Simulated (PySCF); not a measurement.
**C3H7S: g tensor and hyperfine couplings**

Compound: C3H7S (doublet state).
Cartesian coordinates in Å at the GFN2-xTB level; atoms count from 1:
```xyz
11
C3H7S angstrom
C      1.3361    0.1358    0.2266
C      0.0032    0.2721   -0.2473
C     -0.7389   -1.0064   -0.5656
S     -0.9996    1.0741    1.2717
H      1.6212   -0.7341    0.7887
H      2.0131    0.9702    0.2187
H     -0.1320    1.0362   -1.0113
H     -0.6657   -1.7041    0.2654
H     -0.3031   -1.4671   -1.4507
H     -1.7891   -0.8022   -0.7584
H     -0.3396    2.2281    1.2362
```

The hyperfine couplings belong to this conformer and change with its torsions.

As a line formula: `[CH2][C@@H](C)S` [radical].

Computed with PySCF, UKS B3LYP, pcH-1 on C H S, non-relativistic, mean-field spin-orbit, GIAO. Geometry: GFN2-xTB, one conformer, isolated molecule. Couplings are sensitive to structure, and on GFN2-xTB geometries they can be far from those on DFT ones. Stability of the SCF solution: not tested.

```json
{
  "g1, g2, g3": "2.00053, 2.00194, 2.00367",
  "g_iso": "2.00205",
  "Form of g": "rhombic: the two nearest values differ by 45 % of g3 − g1",
  "⟨S²⟩": "0.7583 (exact 0.7500)",
  "HOMO–LUMO gap, α and β orbitals": "5.75, 4.31 eV",
  "Total energy": "-516.68090 Eh"
}
```

Isotropic coupling and dipolar principal values T1 to T3, in MHz:

```tsv
atom	isotope	a_iso	of which spin–orbit	T1	T2	T3	Mulliken spin population
C1	13C	76.6	-0.1	-73.0	-71.9	144.8	0.92
C2	13C	-19.3	0.0	-9.5	2.2	7.2	-0.11
C3	13C	13.7	0.0	-1.6	-1.2	2.8	0.01
S4	33S	26.7	0.1	-29.4	-26.8	56.2	0.25
H5	1H	-53.0	0.0	-34.3	-1.0	35.3	-0.04
H6	1H	-53.2	0.0	-34.4	-0.9	35.3	-0.04
H7	1H	22.3	0.0	-5.6	-2.3	7.9	0.01
H8	1H	-2.0	0.0	-3.0	-1.9	4.9	0.00
H9	1H	-5.2	0.0	-3.3	-2.0	5.3	0.00
H10	1H	1.1	0.0	-1.9	-1.0	2.9	0.00
H11	1H	-6.4	0.1	-8.7	0.1	8.6	0.00
```

Largest spin populations (Mulliken): C1 (+0.92), S4 (+0.25) and C2 (-0.11). The positive populations add up to 1.19 and the negative ones to -0.19, together 2S = 1. The angles at C1 add up to 358.7°, so it is planar; its axial dipolar tensor and the negative couplings of its protons fit spin in a p orbital normal to that plane.

Axes: g1 points within 11° of the C1–H5 bond and g2 points within 9° of the C2–S4 bond.

Under fast tumbling the dipolar parts average out, and these isotropic splittings remain: 1 × 1H (H6, I = 1/2, 2 lines) with 1.90 mT, 1 × 1H (H5, I = 1/2, 2 lines) with 1.89 mT, 1 × 1H (H7, I = 1/2, 2 lines) with 0.80 mT, 1 × 1H (H11, I = 1/2, 2 lines) with 0.23 mT and 3 × 1H (H8/H9/H10, I = 1/2, 4 lines) with 0.07 mT.

Nuclei that the bonding pattern makes equivalent are averaged, as if the motion that swaps them (rotation, inversion, ring flip) were fast. H5 and H6 aren't averaged: C1 is flat or nearly so (angle sum 359°), and its turn about the short C1–C2 bond (1.42 Å) is taken as slow. The three 1H nuclei of mean -2.0 MHz run from -5.2 to 1.1 MHz in the frozen geometry.

The 13C coupling of C1 (76.6 MHz) shows only in satellite lines or after enrichment, since that isotope makes up about 1.07 % of natural carbon.

The 33S coupling of S4 (26.7 MHz) shows only in satellite lines or after enrichment, since that isotope makes up about 0.76 % of natural sulfur.

Examples of negative spin density at the nucleus (bohr⁻³): C2 (-0.0172), H6 (-0.0119) and H5 (-0.0119).

The run took 54 s (grids of density and orbitals included) on one thread, Intel Xeon at 2.50 GHz (x86_64), no GPU (shared host), and the process peaked at 0.70 GiB of memory.
